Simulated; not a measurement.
Compare A (`CC(=C=O)CCl`) with its isomer B (`C/C(C=O)=C\Cl`).

Computed with an electronic-structure code on PBE0-D4/def2-TZVP structures; ΔE is electronic, products minus reactants. CCSD(T)/CBS is the MP2 limit (def2-TZVPP, def2-QZVPP) plus CCSD(T) − MP2 in def2-TZVPP, frozen cores. DFT in def2-TZVPP. B3LYP here is the variant with VWN-RPA as its local correlation; programs differ in this. Each species was taken in one conformer, which may not be the lowest.

A:

```xyz
11

C    -0.3898    0.8415   -1.0261
C     0.1092   -0.2849   -0.1671
C     0.8318   -1.2555   -0.6771
O     1.4514   -2.1225   -1.1306
C    -0.1466   -0.2894    1.2925
Cl    0.7681    1.0100    2.1624
H    -0.1221    0.7027   -2.0736
H     0.0368    1.7901   -0.6888
H    -1.4796    0.9169   -0.9631
H    -1.1954   -0.0821    1.5054
H     0.1363   -1.2266    1.7663
```

B:

Z-matrix (Å, degrees):
```
C
C 1 1.485
H 1 1.093 2 110.0
H 1 1.088 2 111.8 3 -121.6
H 1 1.092 2 110.0 3 116.8
C 2 1.472 1 118.1 3 -59.1
C 2 1.335 1 126.9 3 120.9
O 6 1.205 2 123.7 1 -0.0
H 6 1.110 2 115.2 1 180.0
Cl 7 1.706 2 125.1 1 -0.0
H 7 1.084 2 121.6 1 -180.0
```

Which isomer does CCSD(T)/CBS put lower? Give the gap. (Best estimate.)

The calculation gave: B, by 4.6 kcal/mol.

Give E(B) − E(A) in kcal/mol with HF/def2-TZVPP, CCSD/def2-TZVPP, PBE0-D4, r2SCAN-D4, CCSD(T)/def2-TZVPP, B3LYP, PBE-D4. (Best estimate.)

The calculation gave: HF/def2-TZVPP -3.4, CCSD/def2-TZVPP -4.2, PBE0-D4 -3.1, r2SCAN-D4 -3.2, CCSD(T)/def2-TZVPP -4.5, B3LYP -3.2, PBE-D4 -3.0. None reverses the order clearly.

Largest T1 diagnostic: 0.013.

Wall-clock times of runs on species here (11 atoms): PBE-D4/def2-TZVPP single point (2 runs), 2.8 to 3.1 s each; r2SCAN-D4/def2-TZVPP single point (2 runs), 6 s each; MP2/def2-QZVPP single point (2 runs), 33 to 35 s each; CCSD(T)/def2-TZVPP single point (2 runs), 4.4 to 4.7 min each. They ran on 4 threads of Arm Neoverse V1. The hosts were shared, so the times are rough. The program was a development build.
